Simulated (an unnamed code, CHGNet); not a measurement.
For 1T (CdI2-type) ZrTe₂, the machine-learned potential CHGNet-r²SCAN (trained on r²SCAN data) gives:

| Quantity | Value |
|---|---|
| lattice constant a | 4.236 Å |
| lattice parameter c | 6.143 Å |

### Question
What does HSE06 in the unnamed code (plane waves, PAW) give for the same quantities?

### Answer

- lattice constant a: 3.986 Å (falls by 5.9 %)
- lattice parameter c: 7.064 Å (increases by 15 %)

Changes are worked out from the printed values.

Unless a cell is named, each level is at its own relaxed cell (CHGNet-r²SCAN 31.82, HSE06 32.41 Å³/atom).

Caveats: the cell comes from a level without a dispersion term, which matters for the spacing of layers, chains or molecules (HSE06); the relaxation could not lower the start's symmetry, so the cell can be a saddle point above a distorted one (CHGNet-r²SCAN, HSE06). The unnamed code's density-functional and Hartree–Fock values are scalar-relativistic unless marked +SOC, with PAW data made under PBE.

The unnamed code is an electronic-structure program.
